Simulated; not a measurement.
# H2SSi: test of scalar relativity in Python

Aim: a test of scalar relativity, for H2SSi, run from a script. SMILES: [SiH]S.

Computed with an electronic-structure code, driven from Python. The levels of theory stand in the script.

### 1 The structure

Bond lengths: Si1–S2 2.183 Å, Si1–H3 1.392 Å, S2–H4 1.279 Å. Angles: Si1–S2–H4 100.4°, S2–Si1–H3 109.2°.

The script reads h2ssi.xyz:

```xyz
4

Si   -0.10840   -1.01350    0.23790
S     0.12230    1.09230   -0.28820
H     0.97210   -1.41030    1.02130
H    -0.93050    1.27110   -0.99130
```

### 2 The script

Input file h2ssi.py:

```python
'''Scalar relativity in H2SSi.'''

import logging
import sys

import dft
import numpy as np

logging.basicConfig(stream=sys.stdout, format='%(name)s: %(message)s')
log = logging.getLogger('calc')
log.setLevel(logging.INFO)


def main() -> None:
    system = dft.Crystal.molecule_from_extxyz('h2ssi.xyz')

    job = system.calculation().functional('HF').forces()
    # a set contracted for a scalar-relativistic Hamiltonian goes with the relativistic run
    sets = {'none': 'cc-pVTZ', 'scalar': 'cc-pVTZ-DK'}
    found = {kind: job.basis(gaussian=basis).pseudopotentials(relativity=kind).run(threads=1).report for kind, basis in sets.items()}
    for kind, each in found.items():
        dipole = 4.803205 * np.linalg.norm(each['charge_distribution']['dipole_moment_e_ang'])
        log.info(f'{kind:7s} E = {each["free_energy_ev"]:.4f} eV  dipole {dipole:.3f} D  largest force component {np.abs(each["forces_ev_ang"]).max():.4f} eV/A')
    log.info(f'relativity lowers the total energy by {found["none"]["free_energy_ev"] - found["scalar"]["free_energy_ev"]:.3f} eV')


if __name__ == '__main__':
    main()
```

### 3 The calls as engine input

The engine receives this input (first run):

```yaml
crystal:
  periodic: [false, false, false]
  atoms:
    - { symbol: Si, position_ang: [-0.1084, -1.0135, 0.2379] }
    - { symbol: S, position_ang: [0.1223, 1.0923, -0.2882] }
    - { symbol: H, position_ang: [0.9721, -1.4103, 1.0213] }
    - { symbol: H, position_ang: [-0.9305, 1.2711, -0.9913] }
basis:
  gaussian:
    orbitals: cc-pVTZ
hamiltonian:
  xc: hf
  pseudopotentials:
    relativity: none
output:
  forces: true
```

### 4 Running it

Started as:

```
$ python h2ssi.py
```

Standard output:

```text
calc: none    E = -18711.2101 eV  dipole 0.339 D  largest force component 3.1278 eV/A
calc: scalar  E = -18757.0022 eV  dipole 0.348 D  largest force component 3.1335 eV/A
calc: relativity lowers the total energy by 45.792 eV
```

It took 2.2 s on 1 thread of Arm Neoverse V2, shared host; peak memory 0.22 GiB.

### 5 What changed from run to run

The engine's inputs for the other runs:

Run 2, against run 1:

```diff
@@ -10 +10 @@
-    orbitals: cc-pVTZ
+    orbitals: cc-pVTZ-DK
@@ -14 +14 @@
-    relativity: none
+    relativity: scalar
```

### 6 Run by run

The 2 runs, in the order started:

| run | basis | relativity | energy (eV) | SCF cycles | CPU time (s) |
| --- | --- | --- | --- | --- | --- |
| 1 | cc-pVTZ | none | -18711.2101 | 13 | 0.82 |
| 2 | cc-pVTZ-DK | scalar | -18757.0022 | 13 | 0.9 |

### 7 What came out

```
                                 quantity      value
relativistic lowering of the total energy  45.792 eV
                            runs compared          2
```

What this shows: The total moves by -45.8 eV, nearly all in the cores, and the dipole from 0.34 to 0.35 D. The geometry is a force-field or estimated start, not a minimum of this method. The basis set changes with the Hamiltonian (a set recontracted for scalar relativity), and most of the change in the total lies in the cores.
